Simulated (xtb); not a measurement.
# C3H7PS (SMILES C[C@@H]1C[P@H]1=S): GFN1-xTB

Aim: the vertical singlet–triplet gap of C3H7PS at GFN1-xTB, from 2 runs. 

The calculation is run with xtb 6.7.1.

12 further runs of the same task are left out: 12 set aside as unsound or not needed.

## (1) The structure to begin with

The species is C3H7PS (12 atoms), meant as a singlet with charge 0. As SMILES, `C[C@@H]1C[P@H]1=S`. The shape is that of a GFN2-xTB optimisation.

Bond lengths: C1–C2 1.506 Å, C2–C3 1.544 Å, C2–P4 1.827 Å, C3–P4 1.820 Å, P4–S5 1.934 Å, C1–H6 1.088 Å, C1–H7 1.088 Å, C1–H8 1.089 Å, C2–H9 1.087 Å, C3–H10 1.082 Å, C3–H11 1.083 Å, P4–H12 1.391 Å. Some angles: C1–C2–C3 117.7°, C1–C2–P4 122.7°, C3–C2–P4 64.7°, C2–C3–P4 65.2°, C2–P4–C3 50.1°, C2–P4–S5 127.5°, C3–P4–S5 125.5°, C1–C2–H9 114.4°, C3–C2–H9 114.3°, P4–C2–H9 113.9°.

## (2) Energy and forces at GFN1-xTB

File coord:

```
$coord angs
     1.1969700     0.8242900     0.5764900  C
     0.2319500    -0.3208300     0.4214300  C
    -0.1334700    -0.7626600    -1.0124700  C
    -1.5174900    -0.0819400    -0.0462000  P
    -3.0498000    -1.0828600     0.5793600  S
     1.1968700     1.1973600     1.5980500  H
     0.9337800     1.6413100    -0.0921400  H
     2.2055300     0.4933100     0.3322100  H
     0.3937200    -1.1422300     1.1155300  H
     0.2986800    -0.1831500    -1.8170100  H
    -0.1478200    -1.8283700    -1.2054300  H
    -1.6089100     1.2457700    -0.4498200  H
$end
```

Launch:

```
$ xtb coord --grad --gfn 1 > xtb.out
```

Log:

```text
* xtb version 6.7.1
[...]
          :  # basis functions                  46          :
[...]
          :  # electrons                        30          :
[...]
          :  Hamiltonian                  GFN1-xTB          :
[...]
          :  net charge                          0          :
          :  unpaired electrons                  0          :
[...]
   *** convergence criteria satisfied after 11 iterations ***
[...]
         ::                     SUMMARY                     ::
         :::::::::::::::::::::::::::::::::::::::::::::::::::::
         :: total energy             -16.439384527181 Eh    ::
         :: gradient norm              0.028090661194 Eh/a0 ::
         :: HOMO-LUMO gap              4.808269543196 eV    ::
         ::.................................................::
         :: SCC energy               -16.617307481307 Eh    ::
         :: -> electrostatic           0.006707173971 Eh    ::
         :: repulsion energy           0.182966851452 Eh    ::
         :: dispersion energy         -0.005043897326 Eh    ::
         :: halogen bond corr.         0.000000000000 Eh    ::
         :: add. restraining           0.000000000000 Eh    ::
         :: total charge              -0.000000000000 e     ::
         :::::::::::::::::::::::::::::::::::::::::::::::::::::
[...]
        15        2.0000           -0.3923823             -10.6773 (HOMO)
        16                         -0.2156817              -5.8690 (LUMO)
[...]
     #   Z sym  total        # sym  WBO       # sym  WBO       # sym  WBO
 ---------------------------------------------------------------------------
     1   6 C    3.997 --     2 C    1.018     7 H    0.985     6 H    0.984
                             8 H    0.980
     2   6 C    3.962 --     1 C    1.018     9 H    0.970     3 C    0.943
                             4 P    0.898
     3   6 C    3.963 --    10 H    0.977    11 H    0.974     2 C    0.943
                             4 P    0.923
     4  15 P    4.567 --     5 S    1.851     3 C    0.923     2 C    0.898
                            12 H    0.845
     5  16 S    2.150 --     4 P    1.851
     6   1 H    1.005 --     1 C    0.984
     7   1 H    1.005 --     1 C    0.985
     8   1 H    1.003 --     1 C    0.980
     9   1 H    1.006 --     2 C    0.970
[...]
          | TOTAL ENERGY              -16.439384527181 Eh   |
          | GRADIENT NORM               0.028090661194 Eh/α |
          | HOMO-LUMO GAP               4.808269543196 eV   |
           -------------------------------------------------
[...]
```

Standard error:

```text
normal termination of xtb
```

It took 0.056 s on 1 thread of Intel Xeon Platinum 8259CL at 2.50GHz (Skylake/Cascade Lake), shared host.

## (3) The triplet, same level

coord is that of step 2.

Launch:

```
$ xtb coord -c 0 -u 2 --gfn1 --json --grad -P 1 > coord.out 2> xtb.err
```

Log, shortened:

```text
* xtb version 6.7.1
[...]
[WARNING] Please study the warnings concerning your input carefully
-1- prog_main_parseArguments: The use of '--gfn1' is discouraged, please use '--gfn 1' next time
########################################################################
[...]
          :  # basis functions                  46          :
[...]
          :  # electrons                        30          :
[...]
          :  Hamiltonian                  GFN1-xTB          :
[...]
          :  net charge                          0          :
          :  unpaired electrons                  2          :
[...]
   *** convergence criteria satisfied after 13 iterations ***
[...]
         ::                     SUMMARY                     ::
         :::::::::::::::::::::::::::::::::::::::::::::::::::::
         :: total energy             -16.260786497615 Eh    ::
         :: gradient norm              0.127282430437 Eh/a0 ::
         :: HOMO-LUMO gap              0.414862691762 eV    ::
         ::.................................................::
         :: SCC energy               -16.438709451741 Eh    ::
         :: -> electrostatic           0.005780878231 Eh    ::
         :: repulsion energy           0.182966851452 Eh    ::
         :: dispersion energy         -0.005043897326 Eh    ::
         :: halogen bond corr.         0.000000000000 Eh    ::
         :: add. restraining           0.000000000000 Eh    ::
         :: total charge               0.000000000000 e     ::
         :::::::::::::::::::::::::::::::::::::::::::::::::::::
[...]
        16        0.9997           -0.2095730              -5.7028 (HOMO)
        17        0.0003           -0.1943271              -5.2879 (LUMO)
[...]
          | TOTAL ENERGY              -16.260786497615 Eh   |
          | GRADIENT NORM               0.127282430437 Eh/α |
          | HOMO-LUMO GAP               0.414862691762 eV   |
           -------------------------------------------------
[...]
```

Standard error:

```text
normal termination of xtb
```

Run time: 0.059 s. Hardware: 1 thread of Intel Xeon Platinum 8259CL at 2.50GHz (Skylake/Cascade Lake), shared host.

## (4) What came out

Level: GFN1-xTB.

| quantity | value |
| --- | --- |
| singlet: total energy | -16.43938 Eh |
| singlet: dipole moment | 3.95 D |
| singlet: HOMO energy | -10.68 eV |
| singlet: LUMO energy | -5.87 eV |
| singlet: HOMO–LUMO gap | 4.81 eV |
| singlet: dispersion energy | -13.24 kJ/mol |
| singlet: largest force on an atom | 0.959 eV/Å |
| triplet: total energy | -16.26079 Eh |
| triplet: dipole moment | 4.65 D |
| triplet: HOMO energy (partly filled) | -5.70 eV |
| triplet: LUMO energy | -5.29 eV |
| triplet: dispersion energy | -13.24 kJ/mol |
| triplet: largest force on an atom | 4.750 eV/Å |
| vertical energy of the triplet above the singlet | 4.860 eV |

The method runs without spin polarisation, so open shells lack the exchange term that lowers high spin: such gaps come out too high and can have the wrong sign. The largest force (singlet) is 0.96 eV/Å: the shape isn't a stationary point for this species at this level. At this shape the triplet lies 4.86 eV (469 kJ/mol) above the singlet. Mulliken charges (triplet) run from -0.16 on S5 to +0.12 on P4.
